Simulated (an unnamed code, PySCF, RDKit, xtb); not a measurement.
**CHOS−: a search for the lowest isomer**

Given the formula CHOS− (charge -1) and nothing else, which arrangement of the atoms is the most stable in the gas at 298.15 K, and what are its properties?

The funnel: GFN2-xTB relaxations, single points with a density functional, relaxations at PBE0-D4/def2-TZVPD, harmonic vibrations, and a last energy at a higher level. All values are calculated.

3 further runs of the same task are left out: 3 set aside as unsound or not needed.

## (1) Drawing up candidates

All bonding patterns within simple valence rules are listed by program: one Lewis structure each, at most two rings and one unusual centre or charged pair. O–O, O–halogen and N–halogen bonds and N–N–N chains are not drawn. That gives 10 candidates.

| label | SMILES | spin |
| --- | --- | --- |
| c010 | O[C-]=S | singlet |
| c154 | O=[C-]S | singlet |
| c171 | O=C[S-] | singlet |
| c291 | [cH-]1os1 | singlet |
| c542 | [C-]1=[SH]O1 | singlet |
| c605 | [C-]#[SH]=O | singlet |
| c616 | [C-]#SO | singlet |
| c738 | C#S[O-] | singlet |
| c816 | [CH]O[S-] | triplet |
| c955 | [CH]O[S-] | singlet |

Candidates are built by distance geometry, with a force field where one applies, in up to four conformers (letters a to d). 15 starts with atoms placed at random are added, to find patterns that the rules miss.

## (2) First filter: tight binding

All 26 starts are relaxed the same way. One of them, c781 (atoms placed at random), in full:

Input file start.xyz:

```xyz
4
c781
C     -1.480670    -0.478690     0.468340
O      1.192080     0.929130    -0.888760
S     -0.957090     1.057070    -0.435220
H     -0.470930    -1.566050     0.675540
```

Run with:

```
$ xtb start.xyz --gfn 2 --opt --chrg -1
```

Standard output (excerpt; [...] marks lines left out):

```text
* xtb version 6.7.1
[...]
          :  # basis functions                  19          :
[...]
          :  # electrons                        18          :
[...]
          :  Hamiltonian                  GFN2-xTB          :
[...]
          :  net charge                         -1          :
          :  unpaired electrons                  0          :
[...]
   *** convergence criteria satisfied after 23 iterations ***
[...]
   *** GEOMETRY OPTIMIZATION CONVERGED AFTER 13 ITERATIONS ***
[...]
   *** convergence criteria satisfied after 3 iterations ***
[...]
         ::                     SUMMARY                     ::
         :::::::::::::::::::::::::::::::::::::::::::::::::::::
         :: total energy             -10.055331145686 Eh    ::
         :: gradient norm              0.000465777672 Eh/a0 ::
         :: HOMO-LUMO gap              2.412862800461 eV    ::
         ::.................................................::
         :: SCC energy               -10.105581005757 Eh    ::
         :: -> isotropic ES            0.168888438257 Eh    ::
         :: -> anisotropic ES         -0.007458245138 Eh    ::
         :: -> anisotropic XC          0.001154744733 Eh    ::
         :: -> dispersion             -0.002130540583 Eh    ::
         :: repulsion energy           0.050249860071 Eh    ::
         :: add. restraining           0.000000000000 Eh    ::
         :: total charge              -1.000000000000 e     ::
         :::::::::::::::::::::::::::::::::::::::::::::::::::::
[...]
         9        2.0000           -0.1300344              -3.5384 (HOMO)
        10                         -0.0413634              -1.1256 (LUMO)
[...]
     #   Z          covCN         q      C6AA      α(0)
     1   6          1.898    -0.250    38.624    10.037
     2   8          0.859    -0.589    25.844     6.816
     3  16          1.836    -0.093   144.902    20.261
     4   1          0.923    -0.068     4.568     3.342
[...]
     #   Z sym  total        # sym  WBO       # sym  WBO       # sym  WBO
 ---------------------------------------------------------------------------
     1   6      3.073 --     3      1.834     4      0.967     2      0.272
     2   8      1.856 --     3      1.571     1      0.272
     3  16      3.421 --     1      1.834     2      1.571
     4   1      0.995 --     1      0.967
 ---------------------------------------------------------------------------
[...]
molecular dipole:
                 x           y           z       tot (Debye)
 q only:       -0.091      -0.689       0.651
   full:        0.572      -0.862       0.563       2.993
molecular quadrupole (traceless):
[...]
          | TOTAL ENERGY              -10.055331145686 Eh   |
          | GRADIENT NORM               0.000465777672 Eh/α |
          | HOMO-LUMO GAP               2.412862800461 eV   |
           -------------------------------------------------
[...]
```

## (3) Distinct minima at GFN2-xTB


| label | start | SMILES after | spin | energy (kcal/mol) | note |
| --- | --- | --- | --- | --- | --- |
| c171a | drawn | O=C[S-] | singlet | 0.0 |  |
| c002 | random | [C][O].[SH] ‡ | singlet | 44.4 | loosely bound |
| c352 | random | [C][O].[SH] ‡ | singlet | 45.4 | loosely bound |
| c542a | drawn | [H].[O][C][S] ‡ | singlet | 48.6 | fell apart |
| c356 | random and drawn | O[C-]=S | singlet | 53.8 |  |
| c955a | drawn | [CH][O][S] ‡ | singlet | 69.9 |  |
| c785 | random and drawn | [cH-]1os1 | singlet | 73.7 |  |
| c511 | random and drawn | C#S[O-] | singlet | 80.9 |  |
| c816a | drawn | [CH][O].[S] ‡ | triplet | 90.6 | fell apart |
| c616a | drawn and random | [C][S].[OH] ‡ | singlet | 104.1 | loosely bound |
| c816b | drawn | [CH][O].[S] ‡ | triplet | 105.3 | fell apart |
| c980 | random | [C]1[O][S]1.[H] ‡ | singlet | 129.2 | fell apart |
| c605a | drawn | [C][S][O].[H] ‡ | singlet | 156.0 | loosely bound |

‡ marks the bonded skeleton alone, with all bonds drawn single: no Lewis structure was assigned that passes a check against the bond lengths.

GFN2-xTB has no spin polarisation, so it can't rank spin states and is rough for open shells.

## (4) Single points on the low minima

A choice of the minima (the low ones first, few conformers of a pattern, up to a cap) and the lowest that fell apart get a single point at r2SCAN-D4/def2-SVPD on the tight-binding geometry, and one at HF/STO-3G for comparison. The lowest singlets are also tried as triplets at the same geometry (label ending in t). The first, c171a:

Input file input.yaml:

```yaml
crystal:
  periodic: [false, false, false]
  atoms:
    - symbol: C
      position_ang: [-1.176605, 1.134504, -0.376118]
    - symbol: O
      position_ang: [-0.786495, 2.155345, 0.173118]
    - symbol: S
      position_ang: [-1.198910, -0.439898, 0.207051]
    - symbol: H
      position_ang: [-1.584609, 1.208446, -1.421178]
basis:
  gaussian:
    orbitals: def2-SVPD
scf:
  lower_state_search: off
total_charge: -1
hamiltonian:
  xc: r2scan
  dispersion: d4
```

Run with:

```
$ dft run input.yaml --threads 2 --pin off --max-ram 4350MiB --events-out events.jsonl --progress --plain --runs-dir runs
```

Standard output (excerpt; [...] marks lines left out):

```text
Warning: RAYON_NUM_THREADS=2 ignored (pool sized by the plan → 2); use --threads N
Functional definition: r2SCAN
  name "r2SCAN"
[...]
688 factors; their error is unknown
[...]
mean field -13929.34174181 eV, -511.8938673645 hartree, gradient 5.0e-6 eV, S^2 0.000000; 0 other end points of the search recorded, 0 dependent functions left out
reference -13929.34175389 eV, -511.8938678084 hartree; 16, 16 occupied and 62, 62 virtual orbitals, 688 factors
Total energy: -13929.35794955 eV, -511.8944629881 hartree
Checks for a lower state left out: stability, starts, cluster_reference, orbital_swaps, neighbouring_geometries, increment
```

Run time: 0.86 s. Hardware: 2 threads of Arm Neoverse V1, shared host.

Relative energies in kcal/mol, each column from its lowest structure that stays in one piece:

| label | SMILES | spin | GFN2-xTB | HF/STO-3G | r2SCAN-D4/def2-SVPD |
| --- | --- | --- | --- | --- | --- |
| c171a | O=C[S-] | singlet | 0.0 | 0.0 | 0.0 |
| c002 | [C][O].[SH] ‡ | singlet | 44.4 | 15.6 | 29.6 |
| c352 | [C][O].[SH] ‡ | singlet | 45.4 | 16.4 | 29.9 |
| c356 | O[C-]=S | singlet | 53.8 | 41.8 | 47.0 |
| c542a | [H].[O][C][S] ‡ | singlet | 48.6 | 113.1 | 56.3 |
| c171at | O=C[S-] | triplet | – | – | 88.4 |
| c002t | [C][O].[SH] ‡ | triplet | – | – | 92.0 |

‡ marks the bonded skeleton alone, with all bonds drawn single: no Lewis structure was assigned that passes a check against the bond lengths.

## (5) Relaxing the best candidates

3 candidates are relaxed at PBE0-D4/def2-TZVPD (chosen among the lowest in one piece). The first, c171a:

Input file input.yaml:

```yaml
basis:
  gaussian:
    orbitals: def2-TZVPD
crystal:
  periodic: [false, false, false]
  atoms:
    - {symbol: C, position_ang: [-1.176605, 1.134504, -0.376118]}
    - {symbol: O, position_ang: [-0.786495, 2.155345, 0.173118]}
    - {symbol: S, position_ang: [-1.198910, -0.439898, 0.207051]}
    - {symbol: H, position_ang: [-1.584609, 1.208446, -1.421178]}
total_charge: -1
scf:
  lower_state_search: off
hamiltonian:
  xc: {name: PBE0}
  dispersion: d4
relax:
  f_tol: 0.003
```

Run with:

```
$ dft run input.yaml --threads 2 --pin off --max-ram 4350MiB --events-out events.jsonl --progress --plain --runs-dir runs
```

Standard output (excerpt; [...] marks lines left out):

```text
Warning: RAYON_NUM_THREADS=2 ignored (pool sized by the plan → 2); use --threads N
[...]
Functional definition: PBE0
  name "PBE0"
[...]
724 factors; their error is unknown
[...]
mean field -13931.42933491 eV, -511.9705849958 hartree, gradient 8.1e-6 eV, S^2 0.000000; 0 other end points of the search recorded, 0 dependent functions left out
[...]
reference -13931.42936998 eV, -511.9705862847 hartree; 16, 16 occupied and 116, 116 virtual orbitals, 724 factors
relax step   1: F+E_penalty+E_count = -13931.49009199 eV  Δ(F+E_penalty+E_count) = +0.000e0 eV  max|allowed force component| = 9.317e-1 eV/Å  Δτ_max = 0.0000 Å  (17 SCF iters, accepted)
[...]
relax step   5: F+E_penalty+E_count = -13931.50873807 eV  Δ(F+E_penalty+E_count) = -1.366e-4 eV  max|allowed force component| = 3.384e-3 eV/Å  Δτ_max = 0.0019 Å  (24 SCF iters, accepted)
[...]
relax step   6: F+E_penalty+E_count = -13931.50873857 eV  Δ(F+E_penalty+E_count) = -4.994e-7 eV  max|allowed force component| = 5.346e-4 eV/Å  Δτ_max = 0.0001 Å  (24 SCF iters, accepted)
Total energy: -13931.50877363 eV, -511.9735043150 hartree
Atom 0 at    -1.176895     1.136836    -0.379779 Å, force     0.000131     0.000535     0.000106 eV/Å
Atom 1 at    -0.788435     2.165451     0.163196 Å, force     0.000067     0.000139     0.000109 eV/Å
Atom 2 at    -1.198928    -0.467295     0.217051 Å, force    -0.000089    -0.000326    -0.000087 eV/Å
Atom 3 at    -1.582361     1.223405    -1.417596 Å, force    -0.000109    -0.000347    -0.000128 eV/Å
Dipole moment:    -0.090443     0.105146    -0.266347 e Å
Checks for a lower state left out: stability, starts, cluster_reference, orbital_swaps, neighbouring_geometries, increment
```

It took 8.1 s on 2 threads of Arm Neoverse V1, shared host.

Energy change by step (eV): 0.0000, -0.0048, -0.0159, -0.0185, -0.0186, -0.0186.

After the run. Bond lengths: C1–O2 1.226 Å, C1–S3 1.712 Å, C1–H4 1.118 Å. Angles: O2–C1–S3 129.5°, O2–C1–H4 117.5°, S3–C1–H4 113.1°.

## (6) The relaxed candidates

| label | spin | r2SCAN-D4/def2-SVPD (kcal/mol) | PBE0-D4/def2-TZVPD, relaxed (kcal/mol) | time | note |
| --- | --- | --- | --- | --- | --- |
| c171a | singlet | 0.0 | 0.0 | 8.1 s |  |
| c002 | singlet | 29.6 | 23.0 | 14 s | fell apart ([C-]#[O+].[SH-]) |
| c352 | singlet | 29.9 | 23.3 | 9.9 s | fell apart ([C-]#[O+].[SH-]) |

c171a: Bond lengths: C1–O2 1.226 Å, C1–S3 1.712 Å, C1–H4 1.118 Å. Angles: O2–C1–S3 129.5°, O2–C1–H4 117.5°, S3–C1–H4 113.1°.

c002: Bond lengths: C1–O2 1.141 Å, S3–H4 1.343 Å. A long bond or contact: C1–S3 2.809 Å.

c352: Bond lengths: C1–O2 1.140 Å, S3–H4 1.346 Å. A long bond or contact: C1–S3 2.850 Å.

## (7) Vibrations and thermal terms

The lowest few in one piece go on as finalists (c002, c352 drop out). Harmonic vibrations at PBE0-D4/def2-TZVPD test each finalist and give the zero-point energy and the thermal terms. The first, c171a:

Input file input.yaml:

```yaml
crystal:
  periodic: [false, false, false]
  atoms:
    - {symbol: C, position_ang: [-1.176895, 1.136836, -0.379779]}
    - {symbol: O, position_ang: [-0.788435, 2.165451, 0.163196]}
    - {symbol: S, position_ang: [-1.198928, -0.467295, 0.217051]}
    - {symbol: H, position_ang: [-1.582361, 1.223405, -1.417596]}
basis:
  gaussian: {orbitals: def2-TZVPD}
total_charge: -1
phonons: {}
hamiltonian: {xc: {name: PBE0}, dispersion: d4}
scf: {lower_state_search: off}
```

Run with:

```
$ dft run input.yaml --threads 2 --pin off --max-ram 4350MiB --events-out events.jsonl --progress --plain --runs-dir runs
```

Standard output (excerpt; [...] marks lines left out):

```text
Warning: RAYON_NUM_THREADS=2 ignored (pool sized by the plan → 2); use --threads N
[... 2 set-up lines as earlier in the session ...]
[...]
724 factors; their error is unknown
[...]
mean field -13931.44817876 eV, -511.9712774946 hartree, gradient 3.2e-6 eV, S^2 0.000000; 0 other end points of the search recorded, 0 dependent functions left out
[...]
reference -13931.44821381 eV, -511.9712787827 hartree; 16, 16 occupied and 116, 116 virtual orbitals, 724 factors
[...]
724 factors; their error is unknown
mean field -13931.44800188 eV, -511.9712709943 hartree, gradient 1.0e-6 eV, S^2 0.000000; 0 other end points of the search recorded, 0 dependent functions left out
[...]
reference -13931.44803694 eV, -511.9712722829 hartree; 16, 16 occupied and 116, 116 virtual orbitals, 724 factors
[...]
724 factors; their error is unknown
[...]
724 factors; their error is unknown
mean field -13931.44816561 eV, -511.9712770116 hartree, gradient 1.0e-6 eV, S^2 0.000000; 0 other end points of the search recorded, 0 dependent functions left out
[...]
reference -13931.44820067 eV, -511.9712782998 hartree; 16, 16 occupied and 116, 116 virtual orbitals, 724 factors
Total energy: -13931.50877352 eV, -511.9735043111 hartree
Atom 0 at    -1.176895     1.136836    -0.379779 Å, force     0.000134     0.000544     0.000110 eV/Å
Atom 1 at    -0.788435     2.165451     0.163196 Å, force     0.000071     0.000145     0.000115 eV/Å
Atom 2 at    -1.198928    -0.467295     0.217051 Å, force    -0.000090    -0.000338    -0.000084 eV/Å
Atom 3 at    -1.582361     1.223405    -1.417596 Å, force    -0.000115    -0.000351    -0.000141 eV/Å
Dipole moment:    -0.090443     0.105145    -0.266347 e Å
Vibrations: 504.00 854.78 944.57 1356.87 1633.30 2785.66 cm⁻¹, zero-point energy 0.500846 eV
Checks for a lower state left out: stability, starts, cluster_reference, orbital_swaps, neighbouring_geometries, increment
```

It took 20 s on 2 threads of Arm Neoverse V1, shared host.

## (8) Thermal terms of the finalists

At 298.15 K and 1 atm, ideal gas, rigid rotor and harmonic oscillator:

| label | SMILES | spin | point group | lowest mode (cm⁻¹) | zero-point (kcal/mol) | G − E (kcal/mol) |
| --- | --- | --- | --- | --- | --- | --- |
| c171a | O=C[S-] | singlet | Cs | 504 | 11.5 | -4.2 |

## (9) Last filter: a higher level

Each finalist gets a single point at CCSD(T)/def2-TZVPPD.

c171a, CCSD(T)/def2-TZVPPD:

Changes to input.yaml since step 7:

```diff
@@ -8,6 +8,10 @@
 basis:
-  gaussian: {orbitals: def2-TZVPD}
+  gaussian:
+    orbitals: def2-TZVPPD.json
 total_charge: -1
-phonons: {}
-hamiltonian: {xc: {name: PBE0}, dispersion: d4}
-scf: {lower_state_search: off}
+magnetization:
+  spin_polarized: false
+  initial_magnetization: 0
+correlation:
+  method: ccsd_t
+  frozen_orbitals: {C: 1, S: 5, H: 0, O: 1}
```

The basis set def2-TZVPPD is read from a file made from the Basis Set Exchange's data (not shown).

Run with:

```
$ dft run input.yaml --threads 2 --pin off --max-ram 4350MiB --events-out events.jsonl --progress --plain --runs-dir runs
```

Standard output (excerpt; [...] marks lines left out):

```text
Warning: RAYON_NUM_THREADS=2 ignored (pool sized by the plan → 2); use --threads N
Functional definition: HF
  name "HF"
[...]
870 factors; integrals over basis functions are off by at most 1.2e-3 eV
[...]
mean field -13903.15437904 eV, -510.9314995331 hartree, gradient 7.0e-6 eV, S^2 0.000000; 0 other end points of the search recorded, 0 dependent functions left out
7 core orbitals not correlated: weight in the atoms' cores, before any rotation towards them, 1.000 or more for the frozen orbitals, at most 0.000 for the correlated occupied ones
reference -13903.15437904 eV, -510.9314995331 hartree; 9, 9 occupied and 129, 129 virtual orbitals, 870 factors
second order -15.69694487 eV of doubles, -0.00000000 eV of singles
cycle   1  -15.49731849 eV  change    2.0e-1 eV  update   1.1e-1
[...]
cycle  12  -16.05954631 eV  change   -8.3e-6 eV  update   8.8e-6
perturbative correction -0.82785713 eV, -0.0304231882 hartree
Total energy: -13920.04178247 eV, -511.5521001626 hartree
```

Wall time 6.3 s (2 threads of Arm Neoverse V1, shared host); peak memory 0.65 GiB.

## (10) Putting it together

Energies in kcal/mol from c171a; G adds the thermal terms to the CCSD(T)/def2-TZVPPD energy. The columns left of the relaxed level are at the tight-binding geometries.

| label | SMILES | spin | GFN2-xTB | HF/STO-3G | r2SCAN-D4/def2-SVPD | PBE0-D4/def2-TZVPD | HF/def2-TZVPPD | MP2/def2-TZVPPD | CCSD(T)/def2-TZVPPD | G | share at equilibrium | T1 |
| --- | --- | --- | --- | --- | --- | --- | --- | --- | --- | --- | --- | --- |
| c171a | O=C[S-] | singlet | 0.0 | 0.0 | 0.0 | 0.0 | 0.0 | 0.0 | 0.0 | 0.0 | 100.0 % | 0.019 |

Lowest found: c171a, `O=C[S-]`, a singlet of point group Cs. Bond lengths: C1–O2 1.226 Å, C1–S3 1.712 Å, C1–H4 1.118 Å. Angles: O2–C1–S3 129.5°, O2–C1–H4 117.5°, S3–C1–H4 113.1°.

```xyz
4

C    -1.1769    1.1368   -0.3798
O    -0.7884    2.1655    0.1632
S    -1.1989   -0.4673    0.2171
H    -1.5824    1.2234   -1.4176
```

## (11) Density, orbitals and dipole (PBE0/def2-TZVPD)

Changes to input.yaml since step 9:

```diff
@@ -9,9 +9,6 @@
   gaussian:
-    orbitals: def2-TZVPPD.json
+    orbitals: def2-TZVPD
 total_charge: -1
-magnetization:
-  spin_polarized: false
-  initial_magnetization: 0
-correlation:
-  method: ccsd_t
-  frozen_orbitals: {C: 1, S: 5, H: 0, O: 1}
+hamiltonian:
+  xc: pbe0
+output: {forces: true, orbitals: {seedname: orbitals}}
```

Run with:

```
$ dft run input.yaml --threads 2 --pin off --max-ram 4350MiB --events-out events.jsonl --progress --plain --runs-dir runs
```

Standard output (excerpt; [...] marks lines left out):

```text
Warning: RAYON_NUM_THREADS=2 ignored (pool sized by the plan → 2); use --threads N
[... 2 set-up lines as earlier in the session ...]
[...]
724 factors; their error is unknown
[...]
mean field -13931.44817876 eV, -511.9712774946 hartree, gradient 5.8e-5 eV, S^2 0.000000; 0 other end points of the search recorded, 0 dependent functions left out
[...]
reference -13931.44821381 eV, -511.9712787827 hartree; 16, 16 occupied and 116, 116 virtual orbitals, 724 factors
Total energy: -13931.44821381 eV, -511.9712787827 hartree
Atom 0 at    -1.176895     1.136836    -0.379779 Å, force    -0.000306     0.000311    -0.000882 eV/Å
Atom 1 at    -0.788435     2.165451     0.163196 Å, force     0.000325     0.004424    -0.000992 eV/Å
Atom 2 at    -1.198928    -0.467295     0.217051 Å, force    -0.000825    -0.004983    -0.000018 eV/Å
Atom 3 at    -1.582361     1.223405    -1.417596 Å, force     0.000806     0.000248     0.001892 eV/Å
Dipole moment:    -0.090443     0.105144    -0.266347 e Å
```

Run time: 1.5 s. Hardware: 2 threads of Arm Neoverse V1, shared host.

## (12) Frequencies after a tight-binding relaxation (GFN2-xTB)

Input file start.xyz:

```xyz
4
c171a
C     -1.176895     1.136836    -0.379779
O     -0.788435     2.165451     0.163196
S     -1.198928    -0.467295     0.217051
H     -1.582361     1.223405    -1.417596
```

Run with:

```
$ xtb start.xyz --gfn 2 --ohess tight --chrg -1
```

Standard output (excerpt; [...] marks lines left out):

```text
* xtb version 6.7.1
[...]
          :  # basis functions                  19          :
[...]
          :  # electrons                        18          :
[...]
          :  Hamiltonian                  GFN2-xTB          :
[...]
          :  net charge                         -1          :
          :  unpaired electrons                  0          :
[...]
   *** convergence criteria satisfied after 11 iterations ***
[...]
   *** GEOMETRY OPTIMIZATION CONVERGED AFTER 8 ITERATIONS ***
[...]
   *** convergence criteria satisfied after 3 iterations ***
[...]
         ::                     SUMMARY                     ::
         :::::::::::::::::::::::::::::::::::::::::::::::::::::
         :: total energy             -10.184203254912 Eh    ::
         :: gradient norm              0.000096450947 Eh/a0 ::
         :: HOMO-LUMO gap              2.733307264827 eV    ::
         ::.................................................::
         :: SCC energy               -10.248901608684 Eh    ::
         :: -> isotropic ES            0.151760107191 Eh    ::
         :: -> anisotropic ES         -0.002564409207 Eh    ::
         :: -> anisotropic XC          0.001710623644 Eh    ::
         :: -> dispersion             -0.001982855379 Eh    ::
         :: repulsion energy           0.064698353773 Eh    ::
         :: add. restraining           0.000000000000 Eh    ::
         :: total charge              -1.000000000000 e     ::
         :::::::::::::::::::::::::::::::::::::::::::::::::::::
[...]
         9        2.0000           -0.1467056              -3.9921 (HOMO)
        10                         -0.0462584              -1.2588 (LUMO)
[...]
     #   Z          covCN         q      C6AA      α(0)
     1   6          2.750     0.285    22.179     7.712
     2   8          0.872    -0.505    23.897     6.555
     3  16          0.992    -0.689   171.042    22.120
     4   1          0.919    -0.090     5.220     3.573
Molecule has the following symmetry elements: (sigma)
It seems to be the Cs point group
[...]
          | TOTAL ENERGY              -10.184203254912 Eh   |
          | TOTAL ENTHALPY            -10.162425515197 Eh   |
          | TOTAL FREE ENERGY         -10.191597657303 Eh   |
          | GRADIENT NORM               0.000096492027 Eh/α |
[...]
```

[end of part 1 of 2]
